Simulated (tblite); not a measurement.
C5H (doublet state).
SMILES: `C#C[C]1C#C1`

Level: GFN2-xTB in tblite, geometry and Hessian alike; calculated harmonic values, unscaled, isolated species. This tight-binding method is rough: wavenumbers can miss measured ones by several per cent, in bad cases by 10 to 20. Open shells enter through the occupations alone, without spin polarisation, and single modes of such species can be off by tens of per cent.

Harmonic wavenumbers (cm⁻¹): 171.7, 194.3, 404.2, 469.7, 605.5, 674.2, 718.4, 993.1, 1223.9, 1786.8, 2174.6, 3390.5.

A = 42623, B = 3527, C = 3257 MHz; mass 61.008 u (most abundant isotopes); point group Cs, symmetry number 1; spin multiplicity 2.

Question: What is the zero-point energy?

Answer: ½Σν̃ = 6403 cm⁻¹ = 76.60 kJ/mol.

Question: What is S at 298.15 K and 1 bar for an ideal gas of classical rigid rotors and harmonic oscillators?

Answer: Translation 160.13, rotation 100.41, vibration 31.34, spin (R ln 2) 5.76: S = 297.6 J/(mol K).

Question: And Cp and H(298.15 K) − H(0)?

Answer: Cp = 74.28 J/(mol K), of which vibrations give 41.02 (their classical limit is 12 R = 99.8); H(298.15 K) − H(0) = 15.61 kJ/mol without the zero-point energy, 5.70 from vibrations.

Question: How do the functions run with temperature in this model?

Answer: 
```json
{"T (K)": "100", "S (J/(mol K))": "234.9", "Cp (J/(mol K))": "44.3", "H − H(0) (kJ/mol)": "3.69", "G − H(0) (kJ/mol)": "-19.80", "ln q(vib)": "0.16"}
{"T (K)": "200", "S (J/(mol K))": "270.7", "Cp (J/(mol K))": "60.8", "H − H(0) (kJ/mol)": "8.95", "G − H(0) (kJ/mol)": "-45.19", "ln q(vib)": "0.75"}
{"T (K)": "300", "S (J/(mol K))": "298.1", "Cp (J/(mol K))": "74.5", "H − H(0) (kJ/mol)": "15.75", "G − H(0) (kJ/mol)": "-73.68", "ln q(vib)": "1.49"}
{"T (K)": "500", "S (J/(mol K))": "340.7", "Cp (J/(mol K))": "92.2", "H − H(0) (kJ/mol)": "32.59", "G − H(0) (kJ/mol)": "-137.77", "ln q(vib)": "3.04"}
{"T (K)": "800", "S (J/(mol K))": "387.6", "Cp (J/(mol K))": "106.8", "H − H(0) (kJ/mol)": "62.68", "G − H(0) (kJ/mol)": "-247.40", "ln q(vib)": "5.22"}
{"T (K)": "1000", "S (J/(mol K))": "412.1", "Cp (J/(mol K))": "112.8", "H − H(0) (kJ/mol)": "84.68", "G − H(0) (kJ/mol)": "-327.44", "ln q(vib)": "6.51"}
```

q(vib) and H(0) count from the zero-point level.

Question: What must be added to the electronic energy to get the Gibbs energy at 298.15 K and 1 bar?

Answer: ZPE + [H(298.15 K) − H(0)] − T·S = 76.60 + 15.61 − 88.74 = 3.47 kJ/mol.

Hindered rotation and anharmonicity are outside this model.

Hardware: one thread of an Intel Xeon Platinum 8488C, shared host. Cost: under 0.1 s. The figure is for the frequency step alone.
